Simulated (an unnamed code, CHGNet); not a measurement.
# Equilibrium volume per atom of 1T (CdI2-type) ZrSe₂ at several levels of theory

No measured value is used here.

```
level (code)            value (Å³/atom)
----------------------  ---------------
CHGNet 0.3.0                      29.20
LDA (unnamed code)                 (withheld)
PBE (unnamed code)                 (withheld)
PBEsol (unnamed code)              (withheld)
revPBE (unnamed code)                   38.34
PBE-D3(BJ) (unnamed code)               24.32
PBE-D4 (unnamed code)                   24.90
PBEsol-D3(BJ) (unnamed code)            22.60
rVV10 (unnamed code)                    26.03
HSE06 (unnamed code)                    28.09
PBE0-D4 (unnamed code)                  24.90
```

Question: What belongs in the gaps?

Answer: 
- LDA (unnamed code), value (Å³/atom): 23.43
- PBE (unnamed code), value (Å³/atom): 28.69
- PBEsol (unnamed code), value (Å³/atom): 24.65

CHGNet 0.3.0: the cell is close to PBE's, with the same wide spacing of the layers, as its training data are PBE and PBE+U. LDA: LDA has no dispersion term either, though it tends to give short spacings of layers, chains or molecules. PBE, revPBE, HSE06: the relaxed cell is clearly larger than at any of the levels with a dispersion term, and the minimum can be shallow there. PBE, PBEsol, revPBE, HSE06: the cell comes from a level without a dispersion term, which matters for the spacing of layers, chains or molecules. Cutoffs and k meshes differ between the levels. The unnamed code's density-functional and Hartree–Fock values are scalar-relativistic unless marked +SOC, with PAW data made under PBE.

Machine-learned potentials (CHGNet 0.3.0) are trained on DFT data: a solid inside that data is no test of them.
